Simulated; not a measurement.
# C₅H₆O, SMILES C#CCC(C)=O: a ranking of conformers

With the program through its Python package.

Typed at the interpreter:
```pycon
>>> import dft as az
>>> from rdkit import Chem
>>> from rdkit.Chem import AllChem
>>> rd = Chem.AddHs(Chem.MolFromSmiles("C#CCC(C)=O"))
>>> ids = list(AllChem.EmbedMultipleConfs(rd, numConfs=20, randomSeed=282, pruneRmsThresh=0.4))
>>> field = [energy for _, energy in AllChem.MMFFOptimizeMoleculeConfs(rd)]
>>> distinct = {round(e, 2): i for i, e in zip(ids, field)}
>>> chosen = sorted(distinct.items())[:3]
>>> found = []
>>> for force_field, index in chosen:
...     geometry = az.Crystal.molecule()
...     for atom, xyz in zip(rd.GetAtoms(), rd.GetConformer(index).GetPositions()):
...         geometry = geometry.atom(atom.GetSymbol(), xyz.round(5).tolist())
...     setup = (
...         geometry.calculation()
...         .basis(gaussian="6-31G*")
...         .functional("r2scan", dispersion="d3bj")
...     )
...     found.append(setup.run(threads=1).report["free_energy_ev"])
...
DeckWarning: the engine holds no damping parameters fitted to this dispersion correction and functional, so the run takes those fitted to r2scan beside the three-body term, which d3bj leaves out (hamiltonian.dispersion, under Limitations)
>>> print("conformer   MMFF (kcal/mol)   this level (eV)")
conformer   MMFF (kcal/mol)   this level (eV)
>>> for (force_field, index), e in zip(chosen, found):
...     print(f"{index:9d} {force_field - chosen[0][0]:17.2f} {(e - min(found)):17.3f}")
...
        3              0.00             0.000
        2              1.27             0.048
```

Warnings are shown shortened and without file and line. The conformers keep their force-field geometries. A dispersion term here runs with damping parameters fitted for another variant or functional. It ran for 9.4 s on 1 thread of Arm Neoverse V2, on a shared host, peak memory 0.28 GiB.
